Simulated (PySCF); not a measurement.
**Curvature of the energy in the electron number along group 16**

Calculated with PySCF 2.14, in def2-TZVPPD, non-relativistic, def2-TZVPPD with the def2 core potential (28 electrons), ECP, def2-TZVPPD with the def2 core potential (60 electrons), ECP: one orbital is emptied in steps, and each cell gives the departure of E from the straight line at half an electron, in eV (from a cubic fit). The exact functional gives zero.

```json
{"species": "S", "orbital": "3p beta", "LDA": "-1.12", "PBE": "-1.07", "r2SCAN": "-0.98", "PBE0": "-0.75", "BHandHLYP": "-0.46", "LC-wPBE": "-0.05", "UHF": "0.24"}
{"species": "Se", "orbital": "4p beta", "LDA": "-1.03", "PBE": "-0.99", "r2SCAN": "-0.90", "PBE0": "-0.69", "BHandHLYP": "-0.44", "LC-wPBE": "-0.02", "UHF": "0.20"}
{"species": "Te", "orbital": "5p beta", "LDA": "-0.91", "PBE": "-0.87", "r2SCAN": "-0.79", "PBE0": "-0.61", "BHandHLYP": "-0.40", "LC-wPBE": "0.02", "UHF": "0.17"}
{"species": "Po", "orbital": "6p beta", "LDA": "-0.88", "PBE": "-0.84", "r2SCAN": "-0.75", "PBE0": "-0.59", "BHandHLYP": "-0.39", "LC-wPBE": "0.03", "UHF": "0.16"}
```

Question: How does the mean departure depend on the functional?

Answer: LDA -0.99 eV; PBE -0.95 eV; r2SCAN -0.85 eV; PBE0 -0.66 eV; BHandHLYP -0.43 eV; LC-wPBE -0.01 eV; UHF 0.19 eV. Semilocal functionals are convex (delocalisation error), Hartree-Fock is concave or straight, and exact exchange removes curvature roughly in proportion to its share, so among the functionals the range-separated hybrids usually come closest to zero.

No spin-orbit coupling is included.

Timing: 28 timed runs behind this took 0.48 to 20 s of wall time each (median 5.4 s), on one thread of Arm Neoverse V1 or Arm Neoverse V2. The hosts were shared with other jobs.
